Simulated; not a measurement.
The input, for the program:

```yaml
crystal:
  periodic: [false, false, false]
  atoms:
    - {symbol: In, position_ang: [0.000000, 0.000000, -0.075218]}
    - {symbol: O, position_ang: [0.000000, 0.000000, 2.012782]}
    - {symbol: O, position_ang: [0.000000, 0.000000, -1.937563]}
basis:
  gaussian: {orbitals: def2-SVP}
magnetization: {spin_polarized: false, initial_magnetization: 1}
correlation: {method: ccsdt_q, electrons: outside_noble_gas}
```

```sh
$ dft run in.yaml --threads 1 --pin off --events-out ev --progress --plain --max-ram 2393MiB
```

Q: Roughly how long does this take on 1 thread of Intel Xeon Platinum 8375C, shared host, and how much host memory?

A: 2 min wall and 1.2 GiB.

```
1045 factors; integrals over basis functions are off by at most 2.2e-7 eV
mean field evaluation 1: about -9209.1504 eV, gradient 4.8e1 eV
mean field evaluation 2: about -9209.2082 eV, gradient 4.8e1 eV
mean field evaluation 4: about -9214.1621 eV, gradient 1.9e1 eV
mean field evaluation 8: about -9215.3525 eV, gradient 1.2e0 eV
mean field evaluation 16: about -9215.3754 eV, gradient 1.7e-4 eV
mean field evaluation 32: about -9211.2716 eV, gradient 1.8e1 eV
mean field evaluation 64: about -9211.2716 eV, gradient 1.8e1 eV
mean field evaluation 96: about -9213.1119 eV, gradient 2.9e1 eV
mean field evaluation 128: about -9213.6910 eV, gradient 7.3e0 eV
mean field evaluation 160: about -9201.5146 eV, gradient 3.5e1 eV
...
cycle  29  -11.87386520 eV  change   -8.8e-6 eV  update   8.6e-6
cycle  30  -11.87387310 eV  change   -7.9e-6 eV  update   5.4e-6
cycle  31  -11.87387127 eV  change    1.8e-6 eV  update   3.7e-6
cycle  32  -11.87387372 eV  change   -2.4e-6 eV  update   2.8e-6
cycle  33  -11.87387225 eV  change    1.5e-6 eV  update   1.9e-6
cycle  34  -11.87387197 eV  change    2.9e-7 eV  update   1.5e-6
cycle  35  -11.87387137 eV  change    6.0e-7 eV  update   1.1e-6
cycle  36  -11.87387128 eV  change    8.9e-8 eV  update   8.6e-7
cycle  37  -11.87387089 eV  change    3.9e-7 eV  update   6.0e-7
cycle  38  -11.87387089 eV  change   -2.2e-9 eV  update   5.0e-7
perturbative correction -0.06547114 eV, -0.0024060199 hartree
Total energy: -9227.31474583 eV, -339.0975624107 hartree
```
